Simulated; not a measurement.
**One shape, several levels: LiO (lithium oxide)**

Wanted: a comparison of 6 runs (U-wB97X/STO-3G, UB3LYP/STO-3G, UCAM-B3LYP/STO-3G, UBCCD(T)/STO-3G, UCCSDT(Q)/STO-3G, UCCSD(T)/STO-3G) of LiO (lithium oxide). 

The calculation is run with an electronic-structure code.

43 further runs of the same task are left out: 6 that didn't finish, 37 set aside as unsound or not needed.

## (1) The molecule

LiO: 2 atoms, total charge 0, spin state doublet. SMILES: `[Li][O]`. The O2–Li1 distance was set to 2.521 Å, away from the relaxed value.

Bond lengths: Li1–O2 2.521 Å.

## (2) A single-point energy at U-wB97X/STO-3G (run 1)

Input file in.yaml:

```yaml
crystal:
  periodic: [false, false, false]
  atoms:
    - {symbol: Li, position_ang: [-0.000000, -0.000000, -0.897760]}
    - {symbol: O, position_ang: [0.000000, 0.000000, 1.623240]}
basis:
  gaussian:
    orbitals: STO-3G
total_charge: 0
magnetization:
  spin_polarized: true
  initial_magnetization: 1
hamiltonian:
  xc: {name: wB97X}
accuracy: high
```

Command:

```sh
$ dft run in.yaml --threads 1 --pin off --max-ram 3480MiB --events-out events.jsonl --progress --plain --runs-dir runs
```

The log of the run:

```text
Warning: RAYON_NUM_THREADS=1 ignored (pool sized by the plan → 1); use --threads N
Functional definition: wB97X
  name "wB97X"
  parameter omega = 0.3/bohr
  parameter cx = 0.157706
  parameter cx1 = 0.726479
  parameter cx2 = 1.04760
  parameter cx3 = -5.70635
  parameter cx4 = 13.2794
  parameter css1 = -4.33879
  parameter css2 = 18.2308
  parameter css3 = -31.7430
  parameter css4 = 17.2901
  parameter cos1 = 2.37031
  parameter cos2 = -11.3995
  parameter cos3 = 6.58405
  parameter cos4 = -3.78132
  exchange = spin_sum(e_x_unif_sr(omega)*poly(b97_u_x, 1 - cx, cx1, cx2, cx3, cx4)) + cx*exact_x_sr(omega)
      + exact_x_lr(omega)
  correlation = spin_sum(e_c_pw_same_spin*poly(b97_u_same, 1, css1, css2, css3, css4))
      + integral(e_c_pw_opposite_spin*poly(b97_u_opposite, 1, cos1, cos2, cos3, cos4))
148 factors; integrals over basis functions are off by at most 4.4e-7 eV
107 factors; integrals over basis functions are off by at most 7.1e-10 eV
mean field evaluation 1: about -2212.4271 eV, gradient 1.2e1 eV
mean field evaluation 2: about -2171.7761 eV, gradient 7.1e1 eV
mean field evaluation 4: about -2215.4531 eV, gradient 1.2e0 eV
mean field evaluation 8: about -2215.6143 eV, gradient 4.1e-1 eV
mean field evaluation 16: about -2215.6405 eV, gradient 4.3e-3 eV
mean field evaluation 32: about -2215.6405 eV, gradient 2.7e-7 eV
mean field evaluation 64: about -2215.6561 eV, gradient 6.2e-8 eV
mean field evaluation 96: about -2215.5982 eV, gradient 3.8e-1 eV
mean field -2215.65614850 eV, -81.4238616316 hartree, gradient 6.2e-8 eV, S^2 1.467539; 9 other end points of the search recorded, 0 dependent functions left out
reference -2215.65614734 eV, -81.4238615890 hartree; 6, 5 occupied and 4, 5 virtual orbitals, 148 factors
Total energy: -2215.65614734 eV, -81.4238615890 hartree
```

It took 22 s on 1 thread of Arm Neoverse V2, shared host; peak memory 0.28 GiB.

## (3) A single-point energy at UB3LYP/STO-3G (run 2)

Input file run.yaml:

```yaml
crystal:
  periodic: [false, false, false]
  atoms:
    - {symbol: Li, position_ang: [-0.000000, -0.000000, -0.897760]}
    - {symbol: O, position_ang: [0.000000, 0.000000, 1.623240]}
basis:
  gaussian:
    orbitals: STO-3G
magnetization:
  spin_polarized: true
  initial_magnetization: 1
hamiltonian:
  xc: {name: B3LYP}
accuracy: high
```

Command:

```sh
$ dft run run.yaml --threads 1 --pin off --max-ram 3480MiB --events-out events.jsonl --progress --plain --runs-dir runs
```

The log of the run:

```text
Warning: RAYON_NUM_THREADS=1 ignored (pool sized by the plan → 1); use --threads N
Functional definition: B3LYP
  name "B3LYP"
  parameter a0 = 0.2
  parameter ax = 0.72
  parameter ac = 0.81
  exchange = (1 - a0 - ax)*slater_x + ax*b88_x + a0*exact_x
  correlation = (1 - ac)*vwn_rpa_c + ac*lyp_c
148 factors; integrals over basis functions are off by at most 4.4e-7 eV
mean field evaluation 1: about -2214.0461 eV, gradient 1.1e1 eV
mean field evaluation 2: about -2071.5732 eV, gradient 9.1e1 eV
mean field evaluation 4: about -2205.4178 eV, gradient 3.7e1 eV
mean field evaluation 8: about -2216.3328 eV, gradient 7.0e-2 eV
mean field evaluation 16: about -2216.3754 eV, gradient 4.8e-2 eV
mean field evaluation 32: about -2216.0124 eV, gradient 5.5e-1 eV
mean field evaluation 64: about -2216.3006 eV, gradient 1.3e0 eV
mean field -2216.37531745 eV, -81.4502906033 hartree, gradient 9.7e-8 eV, S^2 1.361094; 9 other end points of the search recorded, 0 dependent functions left out
reference -2216.37534438 eV, -81.4502915928 hartree; 6, 5 occupied and 4, 5 virtual orbitals, 148 factors
Total energy: -2216.37534438 eV, -81.4502915928 hartree
```

Run time: 2.1 s. Hardware: 1 thread of Arm Neoverse V2, shared host; peak memory 0.1 GiB.

## (4) The energy at UCAM-B3LYP/STO-3G (run 3)

Input file input.yaml:

```yaml
crystal:
  periodic: [false, false, false]
  atoms:
    - symbol: Li
      position_ang: [-0.000000, -0.000000, -0.897760]
    - symbol: O
      position_ang: [0.000000, 0.000000, 1.623240]
basis:
  gaussian: {orbitals: STO-3G}
hamiltonian: {xc: {name: CAM-B3LYP}}
magnetization: {spin_polarized: true, initial_magnetization: 1}
accuracy: high
```

Command:

```sh
$ dft run input.yaml --threads 1 --pin off --max-ram 3480MiB --events-out events.jsonl --progress --plain --runs-dir runs
```

The log of the run, cut to the lines that bear on the results:

```text
Warning: RAYON_NUM_THREADS=1 ignored (pool sized by the plan → 1); use --threads N
Functional definition: CAM-B3LYP
  name "CAM-B3LYP"
[...]
148 factors; integrals over basis functions are off by at most 4.4e-7 eV
114 factors; integrals over basis functions are off by at most 4.7e-10 eV
[...]
mean field -2214.84359012 eV, -81.3940006619 hartree, gradient 3.7e-8 eV, S^2 1.447160; 9 other end points of the search recorded, 0 dependent functions left out
reference -2214.84360312 eV, -81.3940011396 hartree; 6, 5 occupied and 4, 5 virtual orbitals, 148 factors
Total energy: -2214.84360312 eV, -81.3940011396 hartree
```

It took 3.9 s on 1 thread of Arm Neoverse V2, shared host; peak memory 0.098 GiB.

Runs 4 to 5 aren't shown in full; the table further down has their settings and results.

## (5) A single-point energy at UCCSD(T)/STO-3G (run 6)

Edit in.yaml of step 2 so:

```diff
@@ -8,3 +8,2 @@
     orbitals: STO-3G
-total_charge: 0
 magnetization:
@@ -12,4 +11,7 @@
   initial_magnetization: 1
-hamiltonian:
-  xc: {name: wB97X}
+correlation:
+  method: ccsd_t
+  frozen_orbitals: {Li: 0, O: 1}
 accuracy: high
+scf:
+  omitted_lower_state_checks: [cluster_reference, increment]
```

Command:

```sh
$ dft run in.yaml --threads 1 --pin off --max-ram 3480MiB --events-out events.jsonl --progress --plain --runs-dir runs
```

The log of the run:

```text
Warning: RAYON_NUM_THREADS=1 ignored (pool sized by the plan → 1); use --threads N
[... 16 lines left out ...]
1 core orbitals not correlated: weight in the atoms' cores, before any rotation towards them, 1.000 or more for the frozen orbitals, at most 0.000 for the correlated occupied ones
[... 55 lines left out ...]
Total energy: -2207.99449161 eV, -81.1423009343 hartree
Checks for a lower state left out: cluster_reference, increment
```

Run time: 0.26 s. Hardware: 1 thread of Arm Neoverse V2, shared host.

## (6) Overview of the runs

```csv
run,level,frozen core orbitals,energy (Eh),⟨S²⟩,wall time
1,U-wB97X/STO-3G,–,-81.423862,1.468,22 s
2,UB3LYP/STO-3G,–,-81.450292,1.361,2.1 s
3,UCAM-B3LYP/STO-3G,–,-81.394001,1.447,3.9 s
4,UBCCD(T)/STO-3G,1,-81.142385,1.754,0.38 s
5,UCCSDT(Q)/STO-3G,1,-81.140084,1.754,1.6 s
6,UCCSD(T)/STO-3G,1,-81.142301,1.754,0.26 s
```

## (7) What came out

| quantity | value |
| --- | --- |
| run 6: total energy | -81.14230 Eh |
| run 6: correlation energy (1 core orbital frozen) | -4.8 mEh |
| run 6: (T) correction | -0.46 mEh |
| run 6: ⟨S²⟩ of the reference determinant | 1.754 |
| run 6: T1 diagnostic | 0.009 |

**Reading.** Totals of different functionals can't be ranked against each other. In runs 1, 2, 3, 4, 5, 6 the basis is minimal, so the values are rough. Spin contamination of the reference: run 4 ⟨S²⟩ = 1.75, run 5 ⟨S²⟩ = 1.75, run 6 ⟨S²⟩ = 1.75, run 1 ⟨S²⟩ = 1.47, run 3 ⟨S²⟩ = 1.45, run 2 ⟨S²⟩ = 1.36. Where it is this large, the reference is a mixture of spin states, and values that rest on it are in doubt. All runs together took 30 s, the longest 22 s.
